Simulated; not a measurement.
# Nudged elastic band run: ClH$_{5}$OSi

Input file:

```yaml
crystal:
  periodic: [false, false, false]
  atoms:
    - { symbol: Si, position_ang: [-0.221991, -0.318121, -0.12537] }
    - { symbol: H, position_ang: [-0.442033, -0.5173, 1.319984] }
    - { symbol: Cl, position_ang: [1.829784, -0.522293, -0.531622] }
    - { symbol: H, position_ang: [-0.677028, 0.997584, -0.609308] }
    - { symbol: H, position_ang: [-0.881732, -1.403776, -0.887881] }
    - { symbol: O, position_ang: [1.117071, 1.965876, 1.457212] }
    - { symbol: H, position_ang: [1.835648, 1.907501, 0.826526] }
    - { symbol: H, position_ang: [1.457982, 1.50923, 2.226461] }
basis:
  gaussian: { orbitals: cc-pVDZ }
hamiltonian:
  xc: { name: BHLYP }
neb:
  order_check: false
  images: 5
  f_tol: 0.05
  max_iterations: 60
  final_atoms:
    - { symbol: Si, position_ang: [0.342399, 0.00693196, -0.69439843] }
    - { symbol: H, position_ang: [-0.11053469, 1.69110719, 3.58231821] }
    - { symbol: Cl, position_ang: [1.68121723, 0.26275038, -2.26984527] }
    - { symbol: H, position_ang: [-0.85483711, 0.81792663, -0.96403042] }
    - { symbol: H, position_ang: [0.06781501, -1.44342304, -0.62070407] }
    - { symbol: O, position_ang: [0.98766398, 0.59450504, 0.7197691] }
    - { symbol: H, position_ang: [1.8034079, 0.20771981, 1.03511354] }
    - { symbol: H, position_ang: [0.10056968, 1.48118302, 2.88777934] }
  initial_path:
    images:
      - { positions_ang: [[-0.221991, -0.318121, -0.12537], [-0.442033, -0.5173, 1.319984], [1.829784, -0.522293, -0.531622], [-0.677028, 0.997584, -0.609308], [-0.881732, -1.403776, -0.887881], [1.117071, 1.965876, 1.457212], [1.835648, 1.907501, 0.826526], [1.457982, 1.50923, 2.226461]] }
      - { positions_ang: [[-0.14644152, -0.21539069, -0.08196605], [-0.30008428, -0.33418009, 1.48473422], [1.89361949, -0.35780032, -0.58142341], [-0.67656434, 1.05528971, -0.57845758], [-0.81420702, -1.33966928, -0.74575919], [1.0907511, 1.83354203, 1.17301404], [1.82643208, 1.69410167, 0.94590899], [1.1441955, 1.28280799, 2.05995096]] }
      - { positions_ang: [[-0.07089204, -0.11266039, -0.0385621], [-0.15813556, -0.15106017, 1.64948445], [1.95745498, -0.19330765, -0.63122482], [-0.67610069, 1.11299542, -0.54760715], [-0.74668204, -1.27556257, -0.60363738], [1.0644312, 1.70120805, 0.88881609], [1.81721616, 1.48070233, 1.06529198], [0.830409, 1.05638598, 1.89344093]] }
      - { positions_ang: [[0.00465743, -0.00993008, 0.00484185], [-0.01618684, 0.03205974, 1.81423467], [2.02129046, -0.02881497, -0.68102623], [-0.67563703, 1.17070112, -0.51675673], [-0.67915707, -1.21145585, -0.46151556], [1.0381113, 1.56887408, 0.60461813], [1.80800024, 1.267303, 1.18467497], [0.5166225, 0.82996397, 1.72693089]] }
      - { positions_ang: [[0.11723795, -0.0043094, -0.22823824], [-0.04763612, 0.58507556, 2.40359585], [1.90793272, 0.06837348, -1.21063258], [-0.73537039, 1.05310963, -0.66584796], [-0.43016638, -1.28877825, -0.5145784], [1.02129552, 1.2440844, 0.64300179], [1.80646946, 0.9141086, 1.13482116], [0.37793823, 1.04703699, 2.11388037]] }
      - { positions_ang: [[0.22981848, 0.00131128, -0.46131833], [-0.0790854, 1.13809137, 2.99295703], [1.79457498, 0.16556193, -1.74023893], [-0.79510375, 0.93551813, -0.81493919], [-0.18117568, -1.36610065, -0.56764123], [1.00447975, 0.91929472, 0.68138544], [1.80493868, 0.56091421, 1.08496735], [0.23925395, 1.26411, 2.50082986]] }
      - { positions_ang: [[0.342399, 0.00693196, -0.69439843], [-0.11053469, 1.69110719, 3.58231821], [1.68121723, 0.26275038, -2.26984527], [-0.85483711, 0.81792663, -0.96403042], [0.06781501, -1.44342304, -0.62070407], [0.98766398, 0.59450504, 0.7197691], [1.8034079, 0.20771981, 1.03511354], [0.10056968, 1.48118302, 2.88777934]] }
```

Run as:

```bash
$ dft run input.yaml --threads 1 --pin off --max-ram 2048MiB --backend cpu --events-out ev --progress --plain --runs-dir out
```

Output, in part (warnings, iteration lines, the closing report on the highest movable image, with atoms numbered from 0):

```
NEB end point (image 0): max|allowed force component| = 3.467e-3 eV/Å (the criterion of neb.relax_end_points is 1.000e-2)
NEB end point (image 6): max|allowed force component| = 1.159e-2 eV/Å (the criterion of neb.relax_end_points is 1.000e-2)
NEB iter   1: max|band force component| = 1.727e1 eV/Å  barrier→ = 4.9486 eV  barrier← = 5.4163 eV  Δτ_max = 0.2000 Å  (165 SCF iters)
NEB iter   2: max|band force component| = 2.887e0 eV/Å  barrier→ = 3.1478 eV  barrier← = 3.6155 eV  Δτ_max = 0.2000 Å  (141 SCF iters)
NEB iter   3: max|band force component| = 1.751e0 eV/Å  barrier→ = 2.4779 eV  barrier← = 2.9456 eV  Δτ_max = 0.2000 Å  (131 SCF iters)
NEB iter   4: max|band force component| = 2.165e0 eV/Å  barrier→ = 1.7296 eV  barrier← = 2.1972 eV  Δτ_max = 0.1004 Å  (131 SCF iters)
NEB iter   5: max|band force component| = 1.701e0 eV/Å  barrier→ = 1.1853 eV  barrier← = 1.6529 eV  Δτ_max = 0.1012 Å  (123 SCF iters)
NEB iter   6: max|band force component| = 1.231e0 eV/Å  barrier→ = 1.2332 eV  barrier← = 1.7008 eV  Δτ_max = 0.0989 Å  (127 SCF iters)
NEB iter   7: max|band force component| = 1.101e0 eV/Å  barrier→ = 1.2337 eV  barrier← = 1.7014 eV  Δτ_max = 0.0991 Å  (127 SCF iters)
NEB iter   8: max|band force component| = 7.094e-1 eV/Å  barrier→ = 1.3004 eV  barrier← = 1.7681 eV  Δτ_max = 0.0994 Å  (119 SCF iters)
NEB iter   9: max|band force component| = 7.252e-1 eV/Å  barrier→ = 1.2752 eV  barrier← = 1.7429 eV  CI = image 2  Δτ_max = 0.0989 Å  (118 SCF iters)
NEB iter  10: max|band force component| = 9.762e-1 eV/Å  barrier→ = 1.3210 eV  barrier← = 1.7886 eV  CI = image 2  Δτ_max = 0.1983 Å  (120 SCF iters)
NEB iter  11: max|band force component| = 2.058e0 eV/Å  barrier→ = 1.5069 eV  barrier← = 1.9745 eV  CI = image 2  Δτ_max = 0.2000 Å  (127 SCF iters)
NEB iter  12: max|band force component| = 2.976e0 eV/Å  barrier→ = 1.9626 eV  barrier← = 2.4303 eV  CI = image 2  Δτ_max = 0.1002 Å  (126 SCF iters)
NEB iter  13: max|band force component| = 2.569e0 eV/Å  barrier→ = 2.0707 eV  barrier← = 2.5383 eV  CI = image 2  Δτ_max = 0.1340 Å  (126 SCF iters)
NEB iter  14: max|band force component| = 1.558e0 eV/Å  barrier→ = 1.8986 eV  barrier← = 2.3663 eV  CI = image 2  Δτ_max = 0.1881 Å  (118 SCF iters)
NEB iter  15: max|band force component| = 6.931e-1 eV/Å  barrier→ = 1.8095 eV  barrier← = 2.2771 eV  CI = image 2  Δτ_max = 0.1062 Å  (115 SCF iters)
NEB iter  16: max|band force component| = 2.706e-1 eV/Å  barrier→ = 1.7709 eV  barrier← = 2.2385 eV  CI = image 2  Δτ_max = 0.0634 Å  (112 SCF iters)
NEB iter  17: max|band force component| = 2.145e-1 eV/Å  barrier→ = 1.7641 eV  barrier← = 2.2317 eV  CI = image 2  Δτ_max = 0.0446 Å  (112 SCF iters)
NEB iter  18: max|band force component| = 1.790e-1 eV/Å  barrier→ = 1.7601 eV  barrier← = 2.2278 eV  CI = image 2  Δτ_max = 0.0488 Å  (119 SCF iters)
NEB iter  19: max|band force component| = 5.669e-2 eV/Å  barrier→ = 1.7579 eV  barrier← = 2.2255 eV  CI = image 2  Δτ_max = 0.0344 Å  (118 SCF iters)
NEB iter  20: max|band force component| = 3.749e-2 eV/Å  barrier→ = 1.7573 eV  barrier← = 2.2249 eV  CI = image 2  Δτ_max = 0.0000 Å  (230 SCF iters)
Total energy: -22527.11163617 eV, -827.8560832046 hartree
Atom 0 at     0.155141     0.196299    -0.006448 Å, force     0.023910    -0.031340    -0.007956 eV/Å
Atom 1 at    -0.690954     0.471069     1.505870 Å, force    -0.007462     0.006613     0.007870 eV/Å
Atom 2 at     1.727171     0.130613    -1.487588 Å, force     0.003579     0.002483    -0.003913 eV/Å
Atom 3 at    -0.863700     0.946052    -0.753502 Å, force    -0.010838    -0.003798    -0.012230 eV/Å
Atom 4 at     0.042188    -1.251213     0.238306 Å, force    -0.008841     0.004231    -0.009145 eV/Å
Atom 5 at     1.201282     1.195422     1.126648 Å, force    -0.019794     0.045706     0.033256 eV/Å
Atom 6 at     2.131959     1.005985     1.287955 Å, force    -0.002706    -0.027048    -0.017371 eV/Å
Atom 7 at     0.314615     0.924474     1.764762 Å, force     0.022152     0.003153     0.009490 eV/Å
Dipole moment:     0.096789     0.066291     0.610816 e Å
```

The run converged. Neighbouring images differ by up to 2.0 eV, so the band resolves the path poorly. A vibrational analysis at the climbing image gives one clearly imaginary mode, 1498i cm⁻¹: a first-order saddle point. The orbitals stay closed-shell, which can raise the energy where a bond breaks towards radicals; this wasn't checked here.

Final band (atoms are numbered from 1 in the order of the input):

| image | path coordinate (Å) | energy (kJ/mol) | Si1–H2 (Å) | O6–H8 (Å) | Si1–O6 (Å) |
| --- | --- | --- | --- | --- | --- |
| 0 | 0.00 | 0.0 | 1.48 | 0.96 | 3.08 |
| 1 | 1.68 | 27.4 | 1.48 | 0.96 | 3.01 |
| 2 | 3.37 | 169.6 | 1.75 | 1.13 | 1.84 |
| 3 | 4.50 | -24.5 | 2.62 | 2.05 | 1.67 |
| 4 | 5.62 | -43.1 | 3.69 | 2.54 | 1.66 |
| 5 | 6.75 | -44.7 | 4.35 | 2.54 | 1.66 |
| 6 | 7.88 | -45.1 | 4.62 | 2.50 | 1.66 |

The run took 2.4 min on 1 thread of Intel(R) Xeon(R) 6975P-C (Granite Rapids), with other jobs on the host, peak memory 0.19 GiB.
